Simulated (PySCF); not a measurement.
Energy profile

The step: CH₃NOS ([NH2][C]([OH])[S]) + HF → CH₃NOS ([NH2][C]([O])[SH]) + HF; bonds formed: H1–F7, S5–H6; bonds broken: H1–O2, H6–F7 (atoms numbered as in the saddle structure below).

H1  (-0.877, 0.830, -1.121)
O2  (-0.773, -0.258, -0.766)
C3  (0.090, -0.290, 0.162)
N4  (0.361, -1.470, 0.716)
S5  (0.914, 1.115, 0.723)
H6  (0.118, 1.897, -0.301)
F7  (-0.747, 2.011, -1.249)
H8  (1.036, -1.548, 1.453)
H9  (-0.123, -2.287, 0.384)
(Å)

Electronic energies by CCSD(T) at an estimated basis limit (MP2 extrapolated from triple and quadruple zeta, plus CCSD(T) − MP2 in triple zeta), on PBE0-D4/def2-TZVP structures; CH₄FNOS, singlet; no counterpoise correction. Program: PySCF 2.14 with density fitting (its default auxiliary sets; JK sets also for MP2 and CCSD(T)). Basis: def2-TZVPP and def2-QZVPP. Cores are frozen in the correlated methods. Extrapolation: Hartree–Fock as exp(−7.88 √X), correlation as X^−2.97.

(1) Give the profile in kcal/mol, counted from the separated reactants. (Judge from chemistry; the value comes from the calculation.)

T1 diagnostic: at most 0.016.

Answers

(1) The calculation gives:
```csv
point,kcal/mol
"separated: CH₃NOS (linked as [NH2][C]([OH])[S]; H1, O2, C3, N4, S5, H8, H9; singlet) + HF (H6, F7; singlet)",0.00
start structure,-11.42
saddle,-0.78
end structure,-11.74
"separated: HF (H1, F7; singlet) + CH₃NOS (linked as [NH2][C]([O])[SH]; O2, C3, N4, S5, H6, H8, H9; singlet)",-0.26
```

For scale, one of the runs: CCSD(T)/def2-TZVPP, 222 basis functions, launched by `OMP_NUM_THREADS=4 python run.py`. Time: 17 min of wall clock on 4 CPU threads of an Arm Neoverse V1; the host was shared. Peak host memory: 4.4 GiB.
